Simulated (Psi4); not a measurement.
**CH3ClMg (MgMeCl): wB97X-D/cc-pVTZ (sweep point 5)**

What is the vertical singlet–triplet gap of CH3ClMg (MgMeCl) at wB97X-D/cc-pVTZ (sweep point 5)? The job is set up through a Python script.

The calculation is run with Psi4 1.11.

4 further runs of the same task are left out: 4 set aside as unsound or not needed.

## (1) Starting point

CH3ClMg has 6 atoms, charge 0, and is taken as a singlet. SMILES: `[CH3][Mg][Cl]`. Geometry: a GFN2-xTB relaxation, a rough one for these elements and not checked as a minimum.

Bond lengths: Mg1–C2 2.088 Å, Mg1–Cl6 2.152 Å, C2–H3 1.086 Å, C2–H4 1.086 Å, C2–H5 1.086 Å. Angles: C2–Mg1–Cl6 177.3°, Mg1–C2–H3 110.3°, Mg1–C2–H4 110.4°, Mg1–C2–H5 110.4°, H3–C2–H4 108.5°, H3–C2–H5 108.6°, H4–C2–H5 108.6°.

## (2) A single-point energy at wB97X-D/cc-pVTZ (sweep point 5)

ch3clmg.py reads:

```python
import psi4

psi4.set_memory('1600 MB')
psi4.set_num_threads(1)
psi4.set_output_file('ch3clmg.out', False)

m = psi4.geometry("""
0 1
Mg    -0.015980     0.034710    -1.221940
C      0.002800     0.002360     0.865280
H     -0.439730     0.911680     1.260490
H      1.021450    -0.073600     1.233290
H     -0.563320    -0.847270     1.235870
Cl    -0.005220    -0.027880    -3.373000
symmetry c1
""")

psi4.set_options({
    'basis': 'cc-pVTZ',
    'reference': 'rks',
    'puream': True,
    'scf_type': 'pk',
    'dft_radial_points': 75,
    'dft_spherical_points': 302,
})

e, wfn = psi4.energy("wb97x-d", molecule=m, return_wfn=True)
print(f'wb97x-d energy: {e:.10f} Eh')
```

Started as:

```console
$ python ch3clmg.py
```

ch3clmg.out:

```text
[...]
  Running in c1 symmetry.
[...]
  Nuclear repulsion =  103.673332364300862
[...]
  Multiplicity = 1
[...]
  Nalpha       = 19
  Nbeta        = 19
[...]
    Number of basis functions: 140
[...]
   @RKS iter   1:  -700.00427909862231   -5.76780e-01   5.33385e-03 ADIIS/DIIS
[...]
   @RKS iter   8:  -700.28390789935838   -2.16209e-07   5.23919e-07 DIIS
[...]
    Orbital Energies [Eh]
    ---------------------
    Doubly Occupied:
       1A   -101.678318     2A    -46.986119     3A    -10.249283
       4A     -9.540679     5A     -7.283708     6A     -7.281805
       7A     -7.281804     8A     -3.238435     9A     -1.971532
      10A     -1.971529    11A     -1.963625    12A     -0.868107
      13A     -0.759098    14A     -0.469397    15A     -0.469337
      16A     -0.427747    17A     -0.386538    18A     -0.386537
      19A     -0.340872
[...]
  @RKS Final Energy:  -700.28390789935838
   => Energetics <=
    Nuclear Repulsion Energy =            103.6733323643008617
    One-Electron Energy =               -1175.3836827618843017
    Two-Electron Energy =                 408.4649201903650351
    DFT Exchange-Correlation Energy =     -37.0367264819604927
    Empirical Dispersion Energy =          -0.0017512101794502
    VV10 Nonlocal Energy =                  0.0000000000000000
    Total Energy =                       -700.2839078993582689
[...]
 Multipole Moments:
 ------------------------------------------------------------------------------------
     Multipole            Electronic (a.u.)      Nuclear  (a.u.)        Total (a.u.)
 ------------------------------------------------------------------------------------
 L = 1.  Multiply by 2.5417464519 to convert [e a0] to [Debye]
 Dipole X            :         -0.0585882            0.0350723           -0.0235160
 Dipole Y            :          0.0646367            0.0205842            0.0852209
 Dipole Z            :         -9.2445247           10.0057976            0.7612729
 Magnitude           :                                                    0.7663890
[...]
```

The script printed:

```text
wb97x-d energy: -700.2839078994 Eh
```

Run time: 37 s. Hardware: 1 thread of Intel Xeon 6975P-C (Granite Rapids), shared host; peak memory 1.5 GiB.

## (3) The triplet, same level

ch3clmg.py reads:

```python
import psi4

psi4.set_memory('1600 MB')
psi4.set_num_threads(1)
psi4.core.set_output_file('run.log', False)

molecule = psi4.geometry("""
0 3
Mg    -0.015980     0.034710    -1.221940
C      0.002800     0.002360     0.865280
H     -0.439730     0.911680     1.260490
H      1.021450    -0.073600     1.233290
H     -0.563320    -0.847270     1.235870
Cl    -0.005220    -0.027880    -3.373000
symmetry c1
""")

psi4.set_options({
    'reference': 'uks',
    'puream': True,
    'scf_type': 'pk',
    'dft_radial_points': 75,
    'dft_spherical_points': 302,
    'maxiter': 150,
})

E, wfn = psi4.energy("wb97x-d/cc-pVTZ", return_wfn=True)
print('E =', round(E, 9))
for k, v in sorted(psi4.core.scalar_variables().items()):
    print(f'{k:45s} {v:18.10f}')
```

Started as:

```console
$ python ch3clmg.py
```

run.log:

```text
[...]
  Running in c1 symmetry.
[...]
  Nuclear repulsion =  103.673332364300862
[...]
  Multiplicity = 3
[...]
  Nalpha       = 20
  Nbeta        = 18
[...]
    Number of basis functions: 140
[...]
   @UKS iter   1:  -699.68954980105275   -2.62050e-01   5.55469e-03 ADIIS/DIIS
[...]
   @UKS iter  12:  -700.10494294629507   -1.53457e-07   4.40342e-07 DIIS
[...]
   @S^2 Observed:                2.003740140E+00
[...]
    Orbital Energies [Eh]
    ---------------------
    Alpha Occupied:
       1A   -101.660587     2A    -47.015321     3A    -10.376651
       4A     -9.523311     5A     -7.267547     6A     -7.264058
       7A     -7.264052     8A     -3.262353     9A     -1.993743
      10A     -1.992120    11A     -1.992081    12A     -0.888469
      13A     -0.852613    14A     -0.578985    15A     -0.578268
      16A     -0.500866    17A     -0.411532    18A     -0.367977
      19A     -0.367965    20A     -0.177655
    Alpha Virtual:
      21A      0.019462    22A      0.019791    23A      0.066135
      24A      0.113393    25A      0.114171    26A      0.132286
[...]
  @UKS Final Energy:  -700.10494294629507
   => Energetics <=
    Nuclear Repulsion Energy =            103.6733323643008617
    One-Electron Energy =               -1174.3165720367787799
    Two-Electron Energy =                 407.5092206041338159
    DFT Exchange-Correlation Energy =     -36.9691726677714669
    Empirical Dispersion Energy =          -0.0017512101794502
    VV10 Nonlocal Energy =                  0.0000000000000000
    Total Energy =                       -700.1049429462949547
[...]
 Multipole Moments:
 ------------------------------------------------------------------------------------
     Multipole            Electronic (a.u.)      Nuclear  (a.u.)        Total (a.u.)
 ------------------------------------------------------------------------------------
 L = 1.  Multiply by 2.5417464519 to convert [e a0] to [Debye]
 Dipole X            :          0.0368481            0.0350723            0.0719203
 Dipole Y            :         -0.2198032            0.0205842           -0.1992191
 Dipole Z            :         -7.4192188           10.0057976            2.5865787
 Magnitude           :                                                    2.5952361
[...]
```

Standard output:

```text
E = -700.104942946
CURRENT ENERGY                                   -700.1049429463
CURRENT REFERENCE ENERGY                         -700.1049429463
DD SOLVATION ENERGY                                 0.0000000000
DFT FUNCTIONAL TOTAL ENERGY                      -700.1031917361
DFT TOTAL ENERGY                                 -700.1049429463
DFT VV10 ENERGY                                     0.0000000000
DFT XC ENERGY                                     -36.9691726678
DISPERSION CORRECTION ENERGY                       -0.0017512102
GRID ELECTRONS ALPHA                               20.0000027666
GRID ELECTRONS BETA                                18.0000006697
GRID ELECTRONS TOTAL                               38.0000034363
NUCLEAR REPULSION ENERGY                          103.6733323643
ONE-ELECTRON ENERGY                             -1174.3165720368
PCM POLARIZATION ENERGY                             0.0000000000
PE ENERGY                                           0.0000000000
SCF ITERATION ENERGY                             -700.1049429463
SCF ITERATIONS                                     12.0000000000
SCF TOTAL ENERGY                                 -700.1049429463
TWO-ELECTRON ENERGY                               407.5092206041
WB97X-D DISPERSION CORRECTION ENERGY               -0.0017512102
XC GRID RADIAL POINTS                              75.0000000000
XC GRID SPHERICAL POINTS                          302.0000000000
XC GRID TOTAL POINTS                           130709.0000000000
```

Wall time 50 s (1 thread of Intel Xeon 6975P-C (Granite Rapids), shared host); peak memory 1.5 GiB.

## (4) What came out

At wB97X-D/cc-pVTZ (sweep point 5):

| quantity | value |
| --- | --- |
| singlet: total energy | -700.28391 Eh |
| singlet: dipole moment | 1.95 D |
| singlet: HOMO energy | -9.28 eV |
| singlet: LUMO energy | 0.50 eV |
| singlet: HOMO–LUMO gap | 9.78 eV |
| singlet: dispersion energy | -4.60 kJ/mol |
| triplet: total energy | -700.10494 Eh |
| triplet: dipole moment | 6.60 D |
| triplet: HOMO energy (highest over α and β) | -4.83 eV |
| triplet: LUMO energy (lowest over α and β) | -4.60 eV |
| triplet: dispersion energy | -4.60 kJ/mol |
| triplet: ⟨S²⟩ | 2.004 |
| vertical energy of the triplet above the singlet | 4.870 eV |

**Reading.** At this shape the triplet lies 4.87 eV (470 kJ/mol) above the singlet.
